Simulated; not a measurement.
Input:

```yaml
crystal:
  periodic: [false, false, false]
  atoms:
    - { symbol: Si, position_ang: [-0.461224, 0.617571, -0.188237] }
    - { symbol: "N", position_ang: [0.344366, -0.924504, 0.583126] }
    - { symbol: H, position_ang: [-1.576248, 0.22564, -1.089387] }
    - { symbol: H, position_ang: [-1.173347, 1.083792, 1.053762] }
    - { symbol: Cl, position_ang: [0.639438, 2.376771, -0.538485] }
    - { symbol: H, position_ang: [0.652475, -0.918033, -0.623982] }
    - { symbol: H, position_ang: [0.609247, -0.173866, -1.439579] }
    - { symbol: H, position_ang: [1.192628, -0.707789, 1.113993] }
    - { symbol: H, position_ang: [-0.227332, -1.579482, 1.128691] }
basis:
  gaussian: { orbitals: def2-SVP }
hamiltonian:
  xc: b3lyp
phonons: {}
```

Run as:

```bash
$ dft run input.yaml --threads 2 --pin off --max-ram 3072MiB --backend cpu --events-out ev --progress --plain --runs-dir out
```

Hardware: 2 threads of Intel(R) Xeon(R) Platinum 8259CL CPU @ 2.50GHz (Skylake/Cascade Lake), on a shared host.

Roughly how long does this run take, and how much memory?

76 s, with a peak of 0.17 GiB, for 0 ionic steps.
